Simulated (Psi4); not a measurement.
**AlNH3O (SMILES [NH2][Al][OH]) at UOMP2/def2-SVPD (density fitting for correlation)**

Aim: the vertical ionisation energy of AlNH3O at UOMP2/def2-SVPD (density fitting for correlation), from 2 runs. 

Program for the calculation: Psi4 1.11.

## (1) The system as given

AlNH3O has 6 atoms, charge 0, and is taken as a doublet. As SMILES, `[NH2][Al][OH]`. The coordinates come from a PBE0-D4/def2-TZVP relaxation. This is one conformer, not always the lowest.

Bond lengths: N1–Al2 1.769 Å, Al2–O3 1.705 Å, N1–H4 1.009 Å, N1–H5 1.006 Å, O3–H6 0.956 Å. Angles: N1–Al2–O3 116.1°, Al2–N1–H4 124.1°, Al2–N1–H5 125.0°, Al2–O3–H6 122.8°, H4–N1–H5 110.9°.

## (2) A single-point energy at UOMP2/def2-SVPD (density fitting for correlation)

job.py reads:

```python
import psi4

psi4.set_memory(2200000000)
psi4.set_num_threads(1)
psi4.core.set_output_file('run.log', False)

molecule = psi4.geometry("""
0 2
N     -1.74591797     0.45391222    -1.43770364
Al     1.12476499     1.13629232     0.13360364
O      2.25652197    -1.16879561     2.08096641
H     -2.71043418    -1.17843321    -1.24192801
H     -2.63560103     1.62818803    -2.63956945
H      3.79022369    -0.99229519     3.01751468
units bohr
symmetry c1
no_reorient
no_com
""")

psi4.set_options({
    'basis': 'def2-SVPD',
    'reference': 'uhf',
    'puream': True,
    'e_convergence': 1e-09,
    'd_convergence': 1e-08,
    'scf_type': 'pk',
    'num_frozen_docc': 7,
    'maxiter': 100,
})

e, wfn = psi4.energy("omp2", return_wfn=True)
print('E =', round(e, 9))
```

Launch:

```
$ python job.py
```

run.log:

```text
[...]
  Running in c1 symmetry.
[...]
  Nuclear repulsion =   93.731213377113235
[...]
  Multiplicity = 2
[...]
  Nalpha       = 16
  Nbeta        = 15
[...]
    Number of basis functions: 91
[...]
   @UHF iter   1:  -372.66425896217032   -8.96080e-01   7.49238e-03 DIIS/ADIIS
[...]
   @UHF iter  14:  -372.87614078381296   -5.17275e-12   9.96226e-09 DIIS
[...]
   @S^2 Observed:                7.523470492E-01
[...]
    Orbital Energies [Eh]
    ---------------------
    Alpha Occupied:
       1A    -58.461531     2A    -20.537273     3A    -15.530082
       4A     -4.893870     5A     -3.212960     6A     -3.209401
       7A     -3.207856     8A     -1.286159     9A     -1.094852
      10A     -0.684771    11A     -0.640010    12A     -0.579678
      13A     -0.536112    14A     -0.497727    15A     -0.398889
      16A     -0.310407
    Alpha Virtual:
      17A      0.067915    18A      0.073320    19A      0.092408
      20A      0.131275    21A      0.139951    22A      0.155128
      23A      0.169249    24A      0.181258    25A      0.190274
[...]
  @UHF Final Energy:  -372.87614078381296
   => Energetics <=
    Nuclear Repulsion Energy =             93.7312133771132352
    One-Electron Energy =                -703.4690118685225571
    Two-Electron Energy =                 236.8616577075963221
    Total Energy =                       -372.8761407838129571
  UHF NO Occupations:
  HONO-2 :   14  A 1.9995297
  HONO-1 :   15  A 1.9994887
  HONO-0 :   16  A 1.0000000
  LUNO+0 :   17  A 0.0005113
  LUNO+1 :   18  A 0.0004703
[...]
 Multipole Moments:
 ------------------------------------------------------------------------------------
     Multipole            Electronic (a.u.)      Nuclear  (a.u.)        Total (a.u.)
 ------------------------------------------------------------------------------------
 L = 1.  Multiply by 2.5417464519 to convert [e a0] to [Debye]
 Dipole X            :        -18.7976389           18.8968833            0.0992444
 Dipole Y            :         -7.6849100            8.0562804            0.3713704
 Dipole Z            :         -7.5817716            7.4566703           -0.1251013
 Magnitude           :                                                    0.4042471
[...]
	Warning: cc_lambda option is changed to TRUE
	For this residual convergence, default PCG convergence is:     1.00e-07
[...]
	DF-SCS-MP2 Total Energy (a.u.)     :  -373.29808294579789
	DF-SOS-MP2 Total Energy (a.u.)     :  -373.29260820442005
[...]
	DF-SCS-OMP2 Total Energy (a.u.)    :  -373.30338751349984
	DF-SOS-OMP2 Total Energy (a.u.)    :  -373.26443030775880
	DF-SCS(N)-OMP2 Total Energy (a.u.) :  -373.07465057350487
[...]
	DF-OMP2 Total Energy (a.u.)        :  -373.31538962824175
[...]
```

On the terminal:

```text
E = -373.315389628
```

It took 26 s on 1 thread of Intel Xeon 6975P-C (Granite Rapids), shared host; peak memory 0.31 GiB.

## (3) The singlet cation, same level

alh3no.xyz reads:

```xyz
6
AlH3NO
N     -0.923900     0.240200    -0.760800
Al     0.595200     0.601300     0.070700
O      1.194100    -0.618500     1.101200
H     -1.434300    -0.623600    -0.657200
H     -1.394700     0.861600    -1.396800
H      2.005700    -0.525100     1.596800
```

alh3no_ase.py reads:

```python
import numpy as np
from ase.calculators.psi4 import Psi4
from ase.io import read

atoms = read('alh3no.xyz')
calc = Psi4(atoms=atoms, method='omp2', basis='def2-SVPD', memory='2200MB', num_threads=1, charge=1, multiplicity=1, label='alh3no')
calc.psi4.set_options({'puream': True, 'e_convergence': 1e-09, 'd_convergence': 1e-08, 'scf_type': 'pk', 'num_frozen_docc': 7})
atoms.calc = calc

print(f'energy: {atoms.get_potential_energy():.6f} eV')
```

Launch:

```
$ python alh3no_ase.py
```

alh3no.dat:

```text
[...]
  Running in c1 symmetry.
[...]
  Nuclear repulsion =   93.731213434316217
[...]
  Multiplicity = 1
[...]
  Nalpha       = 15
  Nbeta        = 15
[...]
    Number of basis functions: 91
[...]
   @RHF iter   1:  -372.38847085363244   -6.20292e-01   7.15698e-03 DIIS/ADIIS
[...]
   @RHF iter  12:  -372.58667509019830   -6.53699e-12   5.17743e-09 DIIS
[...]
    Orbital Energies [Eh]
    ---------------------
    Doubly Occupied:
       1A    -58.784744     2A    -20.774738     3A    -15.751968
       4A     -5.207587     5A     -3.525956     6A     -3.525811
       7A     -3.523070     8A     -1.508528     9A     -1.302873
      10A     -0.907797    11A     -0.846604    12A     -0.787894
      13A     -0.738063    14A     -0.724430    15A     -0.612329
[...]
  @RHF Final Energy:  -372.58667509019830
   => Energetics <=
    Nuclear Repulsion Energy =             93.7312134343162171
    One-Electron Energy =                -695.5909942251270195
    Two-Electron Energy =                 229.2731057006124615
    Total Energy =                       -372.5866750901982982
[...]
 Multipole Moments:
 ------------------------------------------------------------------------------------
     Multipole            Electronic (a.u.)      Nuclear  (a.u.)        Total (a.u.)
 ------------------------------------------------------------------------------------
 L = 1.  Multiply by 2.5417464519 to convert [e a0] to [Debye]
 Dipole X            :          2.8947056           -1.9880953            0.9066103
 Dipole Y            :          3.0804266           -1.1262401            1.9541865
 Dipole Z            :          0.3503718           -0.7510462           -0.4006744
 Magnitude           :                                                    2.1911931
[...]
	Warning: cc_lambda option is changed to TRUE
	For this residual convergence, default PCG convergence is:     1.00e-07
[...]
	DF-MP2 Total Energy (a.u.)         :  -373.02212812225781
[...]
	DF-MP2 Total Energy (a.u.)         :  -373.02982624784937
[...]
	DF-OMP2 Total Energy (a.u.)        :  -373.02982624786074
[...]
```

On the terminal:

```text
energy: -10150.658601 eV
```

It took 9.3 s on 1 thread of Intel Xeon 6975P-C (Granite Rapids), shared host; peak memory 0.33 GiB.

## (4) Outcome

Level: UOMP2/def2-SVPD (density fitting for correlation), 7 core orbitals frozen.

| quantity | value |
| --- | --- |
| doublet AlNH3O: total energy | -373.31539 Eh |
| doublet AlNH3O: HOMO energy (Hartree–Fock orbitals) (highest over α and β) | -8.45 eV |
| doublet AlNH3O: LUMO energy (Hartree–Fock orbitals) (lowest over α and β) | 0.62 eV |
| doublet AlNH3O: correlation energy (7 core orbitals frozen) | -439.2 mEh |
| doublet AlNH3O: ⟨S²⟩ of the reference determinant | 0.752 |
| singlet cation: total energy | -373.02983 Eh |
| singlet cation: HOMO energy (Hartree–Fock orbitals) | -16.66 eV |
| singlet cation: LUMO energy (Hartree–Fock orbitals) | -7.29 eV |
| singlet cation: HOMO–LUMO gap (Hartree–Fock orbitals) | 9.38 eV |
| singlet cation: correlation energy (7 core orbitals frozen) | -443.2 mEh |
| vertical ionisation energy (to the singlet cation) | 7.771 eV |

What this shows: The vertical ionisation energy comes to 7.77 eV (750 kJ/mol).
